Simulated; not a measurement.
in.yaml

```yaml
crystal:
  periodic: [false, false, false]
  atoms:
    - {symbol: Al, position_ang: [-0.015433, -0.009008, 0.132446]}
    - {symbol: C, position_ang: [-0.016266, -0.025151, -1.802236]}
    - {symbol: H, position_ang: [0.031698, 0.034159, 1.669790]}
basis:
  gaussian: {orbitals: 6-31G}
magnetization: {spin_polarized: false}
correlation: {method: bccd, electrons: outside_noble_gas, diis_vectors: 2}
```

```sh
$ dft run in.yaml --threads 1 --pin off --events-out ev --progress --plain --max-ram 2393MiB
```

Log:

```
297 factors; integrals over basis functions are off by at most 1.3e-4 eV
mean field evaluation 1: about -7620.1911 eV, gradient 1.2e1 eV
mean field evaluation 2: about -7620.1921 eV, gradient 1.2e1 eV
mean field evaluation 4: about -7620.8424 eV, gradient 1.7e0 eV
mean field evaluation 8: about -7620.8842 eV, gradient 8.6e-2 eV
mean field evaluation 16: about -7620.8844 eV, gradient 6.5e-2 eV
mean field evaluation 32: about -7620.8850 eV, gradient 6.7e-7 eV
mean field evaluation 64: about -7620.8843 eV, gradient 7.3e-6 eV
mean field evaluation 96: about -7620.8898 eV, gradient 1.8e-2 eV
mean field evaluation 128: about -7620.8843 eV, gradient 8.0e-4 eV
mean field evaluation 160: about -7620.7116 eV, gradient 6.0e0 eV
mean field evaluation 192: about -7617.8060 eV, gradient 3.2e-1 eV
mean field evaluation 224: about -7581.5161 eV, gradient 4.3e1 eV
mean field evaluation 256: about -7620.8843 eV, gradient 3.4e-6 eV
mean field evaluation 288: about -7584.3599 eV, gradient 3.0e-3 eV
mean field evaluation 320: about -7620.8850 eV, gradient 3.2e-4 eV
mean field -7620.88502434 eV, -280.0623590232 hartree, gradient 6.0e-10 eV, S^2 0.000000; 12 other end points of the search recorded, 0 dependent functions left out; unrestricted orbitals would lower it
determinant -7620.88502434 eV, -280.0623590232 hartree, with singles and doubles -7624.68731085 eV, -280.2020904750 hartree
determinant -7620.88430965 eV, -280.0623327587 hartree, with singles and doubles -7624.68707580 eV, -280.2020818372 hartree
determinant -7617.80171231 eV, -279.9490493958 hartree, with singles and doubles -7622.22621467 eV, -280.1116468585 hartree
determinant -7620.88502434 eV, -280.0623590232 hartree, with singles and doubles -7624.68916650 eV, -280.2021586688 hartree
determinant -7620.88430965 eV, -280.0623327587 hartree, with singles and doubles -7624.68897302 eV, -280.2021515586 hartree
6 core orbitals not correlated: weight in the atoms' cores, before any rotation towards them, 1.000 or more for the frozen orbitals, at most 0.000 for the correlated occupied ones
reference -7620.88502434 eV, -280.0623590232 hartree; 4, 4 occupied and 14, 14 virtual orbitals, 297 factors
second order -3.04752169 eV of doubles, -0.00000000 eV of singles
cycle   1  -3.77803131 eV  change    2.6e-2 eV  update   2.9e-2
cycle   2  -3.77820554 eV  change   -1.7e-4 eV  update   1.2e-2
cycle   3  -3.78023802 eV  change   -2.0e-3 eV  update   2.6e-3
cycle   4  -3.77852406 eV  change    1.7e-3 eV  update   5.6e-4
cycle   5  -3.77863906 eV  change   -1.2e-4 eV  update   3.6e-4
cycle   6  -3.77839796 eV  change    2.4e-4 eV  update   1.6e-4
cycle   7  -3.77834558 eV  change    5.2e-5 eV  update   7.9e-5
cycle   8  -3.77829755 eV  change    4.8e-5 eV  update   4.9e-5
cycle   9  -3.77828830 eV  change    9.2e-6 eV  update   2.8e-5
cycle  10  -3.77828844 eV  change   -1.4e-7 eV  update   1.6e-5
cycle  11  -3.77828978 eV  change   -1.3e-6 eV  update   9.8e-6
WARN: the results are in doubt because among natural orbitals full CI differs from the method by -0.089 eV
Total energy: -7624.66331413 eV, -280.2012086117 hartree
In doubt: among natural orbitals full CI differs from the method by -0.089 eV
```

Ran on 1 thread of Intel Xeon Platinum 8488C, shared host: 0.66 s wall, 0.08 GiB peak host memory.
